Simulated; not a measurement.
# [PH2]− (phosphanide): FCI/6-31G(d) (spherical functions)

Aim: the vertical singlet–triplet gap of [PH2]− (phosphanide) at FCI/6-31G* (spherical functions), from 2 runs. 

Program for the calculation: unnamed code.

2 further runs of the same task are left out: 2 that didn't finish.

## (1) The system as given

The species is [PH2]− (3 atoms), meant as a singlet with charge -1. As SMILES, `[PH2-]`. The coordinates come from a GFN2-xTB relaxation.

Bond lengths: P1–H2 1.345 Å, P1–H3 1.345 Å. Angles: H2–P1–H3 91.0°.

## (2) The energy at FCI/6-31G(d) (spherical functions)

The input, in.yaml:

```yaml
crystal:
  periodic: [false, false, false]
  atoms:
    - {symbol: P, position_ang: [0.498920, -0.293580, 0.245050]}
    - {symbol: H, position_ang: [0.105590, 0.990220, 0.165130]}
    - {symbol: H, position_ang: [-0.604500, -0.696650, -0.410180]}
basis:
  gaussian: {orbitals: 6-31G_st_-spherical.json}
correlation: {method: fci, frozen_orbitals: {H: 0, P: 5}}
total_charge: -1
accuracy: high
```

The basis set 6-31G* is read from a file made from the Basis Set Exchange's data (not shown).

On the command line:

```console
$ dft run in.yaml --threads 1 --pin off --max-ram 2610MiB --events-out events.jsonl --progress --plain --runs-dir runs
```

What it wrote:

```text
Warning: RAYON_NUM_THREADS=1 ignored (pool sized by the plan → 1); use --threads N
Functional definition: HF
  name "HF"
  exchange = exact_x
  correlation = 0
381 factors; integrals over basis functions are off by at most 3.4e-9 eV
mean field evaluation 1: about -9301.0198 eV, gradient 1.1e1 eV
mean field evaluation 2: about -9301.0208 eV, gradient 1.1e1 eV
mean field evaluation 4: about -9301.6459 eV, gradient 7.9e-1 eV
mean field evaluation 8: about -9301.6499 eV, gradient 2.3e-4 eV
mean field -9301.64988935 eV, -341.8293285489 hartree, gradient 8.8e-9 eV, S^2 0.000000; 0 other end points of the search recorded, 0 dependent functions left out
5 core orbitals not correlated: weight in the atoms' cores, before any rotation towards them, 1.000 or more for the frozen orbitals, at most 0.000 for the correlated occupied ones
reference -9301.64988935 eV, -341.8293285489 hartree; 4, 4 occupied and 13, 13 virtual orbitals, 381 factors
state -9305.10414461 eV, -341.9562700882 hartree
Total energy: -9305.10414461 eV, -341.9562700882 hartree
```

It took 9.9 s on 1 thread of Arm Neoverse V1, shared host; peak memory 0.31 GiB.

## (3) The triplet at the same level

The input, job.yaml:

```yaml
crystal:
  periodic: [false, false, false]
  atoms:
    - {symbol: P, position_ang: [0.498920, -0.293580, 0.245050]}
    - {symbol: H, position_ang: [0.105590, 0.990220, 0.165130]}
    - {symbol: H, position_ang: [-0.604500, -0.696650, -0.410180]}
basis:
  gaussian: {orbitals: 6-31G_st_-spherical.json}
total_charge: -1
magnetization: {spin_polarized: true, initial_magnetization: 2}
correlation: {method: fci, frozen_orbitals: {H: 0, P: 5}}
accuracy: high
```

The basis set 6-31G* is read from a file made from the Basis Set Exchange's data (not shown).

On the command line:

```console
$ dft run job.yaml --threads 1 --pin off --max-ram 2610MiB --events-out events.jsonl --progress --plain --runs-dir runs
```

What it wrote:

```text
Warning: RAYON_NUM_THREADS=1 ignored (pool sized by the plan → 1); use --threads N
[... 4 set-up lines as earlier in the session ...]
381 factors; integrals over basis functions are off by at most 3.4e-9 eV
mean field evaluation 1: about -9296.7655 eV, gradient 9.3e0 eV
mean field evaluation 2: about -9296.8696 eV, gradient 9.3e0 eV
mean field evaluation 4: about -9297.7205 eV, gradient 9.9e-1 eV
mean field evaluation 8: about -9297.7400 eV, gradient 5.3e-3 eV
mean field evaluation 16: about -9297.7400 eV, gradient 2.3e-8 eV
mean field -9297.74001770 eV, -341.6856434158 hartree, gradient 2.3e-8 eV, S^2 2.012212; 0 other end points of the search recorded, 0 dependent functions left out
5 core orbitals not correlated: weight in the atoms' cores, before any rotation towards them, 1.000 or more for the frozen orbitals, at most 0.000 for the correlated occupied ones
reference -9297.64689671 eV, -341.6822212825 hartree; 5, 3 occupied and 12, 14 virtual orbitals, 381 factors
state -9300.71690455 eV, -341.7950419897 hartree
Total energy: -9300.71690455 eV, -341.7950419897 hartree
```

Run time: 14 s. Hardware: 1 thread of Arm Neoverse V1, shared host; peak memory 0.31 GiB.

## (4) Summary of results

At FCI/6-31G* (spherical functions), 5 core orbitals frozen:

| quantity | value |
| --- | --- |
| singlet: total energy | -341.95627 Eh |
| singlet: correlation energy (5 core orbitals frozen) | -126.9 mEh |
| triplet: total energy | -341.79504 Eh |
| triplet: correlation energy (5 core orbitals frozen) | -112.8 mEh |
| vertical energy of the triplet above the singlet | 4.387 eV |

In words: At this shape the triplet lies 4.39 eV (101 kcal/mol) above the singlet. For an anion a state so high probably lies above electron detachment.
